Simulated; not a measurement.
ClNa, charge -1, doublet, at the geometry of the source list (a state made from the parent by changing its charge; the spin is typed, not shown lowest) (a gas-phase anion, which may not be bound at this level); PBE0/cc-pVTZ.

A correct input:

The input:
Input:
```yaml
crystal:
  periodic: [false, false, false]
  atoms:
    - {symbol: Na, position_ang: [-0.68920000, -0.60870000, -0.64730000]}
    - {symbol: Cl, position_ang: [0.68920000, 0.60870000, 0.64730000]}
basis:
  gaussian:
    orbitals: cc-pVTZ
hamiltonian:
  xc: pbe0
total_charge: -1
magnetization: {spin_polarized: true, initial_magnetization: 1}
```

It converges to -622.35483 Eh.

Edit:
```diff
 magnetization: {spin_polarized: true, initial_magnetization: 1}
+kpoints:
+  mp_grid: {grid: [1, 1, 1]}
```

### Question
What happens when this is run?

### Answer
A plane-wave key was typed in a Gaussian-basis run. The program stops before any SCF cycle: `Error: invalid value for 'basis.gaussian': such a run doesn't read kpoints; remove what it names`.

Edit:
```diff
   atoms:
-    - {symbol: Na, position_ang: [-0.68920000, -0.60870000, -0.64730000]}
+    - {symbol: Na, position: [-0.68920000, -0.60870000, -0.64730000]}
```

### Question
What happens when this is run?

### Answer
position was typed without its unit. The program stops before any SCF cycle: `Error: invalid value for 'crystal.atoms': an atom of a molecule in open space has symbol and position_ang alone`.

Edit:
```diff
 total_charge: -1
-magnetization: {spin_polarized: true, initial_magnetization: 1}
+magnetization: {spin_polarized: true, initial_magnetization: 2}
```

### Question
What happens when this is run?

### Answer
initial_magnetization was given the multiplicity, not the unpaired electrons. The program stops before any SCF cycle: `Error: a molecule whose nuclei and cores have a total charge of 28 cannot have a net charge of -1 together with 2 unpaired electrons`.

Edit:
```diff
 total_charge: -1
-magnetization: {spin_polarized: true, initial_magnetization: 1}
```

### Question
What does the program do after this edit?

### Answer
The magnetization block was left out for an open shell. The run ends without an error and gives nearly the same energy, 13.3 µEh from the correct input's -622.35483 Eh.
